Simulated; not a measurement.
Input file:

```yaml
crystal:
  periodic: [false, false, false]
  atoms:
    - {symbol: Al, position_ang: [0.000000, 0.000000, 0.135313]}
    - {symbol: Al, position_ang: [0.000000, 0.000000, -2.541625]}
    - {symbol: H, position_ang: [0.000000, 0.000000, 2.406313]}
basis:
  gaussian: {orbitals: STO-3G}
magnetization: {spin_polarized: false, initial_magnetization: 1}
hamiltonian: {pseudopotentials: {relativity: scalar}}
correlation: {active_space: {window: {electrons: 5, orbitals: 5}, fixed_orbitals: true}}
scf: {lower_state_search: full}
```

```sh
$ dft run in.yaml --threads 1 --pin off --events-out ev --progress --plain --max-ram 2393MiB
```

The program prints:

```
197 factors; integrals over basis functions are off by at most 1.3e-4 eV
mean field evaluation 1: about -13030.1624 eV, gradient 1.0e1 eV
mean field evaluation 2: about -13030.1851 eV, gradient 9.9e0 eV
mean field evaluation 4: about -13032.5204 eV, gradient 1.7e0 eV
mean field evaluation 8: about -13032.7129 eV, gradient 6.0e-1 eV
mean field evaluation 16: about -13027.2301 eV, gradient 8.4e0 eV
mean field evaluation 32: about -13032.8159 eV, gradient 5.6e-7 eV
mean field evaluation 64: about -13032.7260 eV, gradient 6.0e-1 eV
mean field evaluation 96: about -13032.8075 eV, gradient 5.5e-1 eV
mean field evaluation 128: about -13032.7126 eV, gradient 4.9e-1 eV
mean field evaluation 160: about -13032.5218 eV, gradient 1.3e0 eV
mean field evaluation 192: about -13032.6375 eV, gradient 9.8e-1 eV
mean field evaluation 224: about -13032.6452 eV, gradient 8.8e-1 eV
mean field -13032.81593620 eV, -478.9471516953 hartree, gradient 5.6e-7 eV, S^2 0.750000; 16 other end points of the search recorded, 0 dependent functions left out
reference -13032.81593620 eV, -478.9471516953 hartree; 14, 13 occupied and 5, 6 virtual orbitals, 197 factors
state -13033.58193841 eV, -478.9753017575 hartree
Total energy: -13033.58193841 eV, -478.9753017575 hartree
Relativity: scalar
```

Natural occupations: 1.9904 1.9063 1.0000 0.0999 0.0034.

Ran on 1 thread of Arm Neoverse V1, shared host: 0.39 s wall, 0.15 GiB peak host memory.
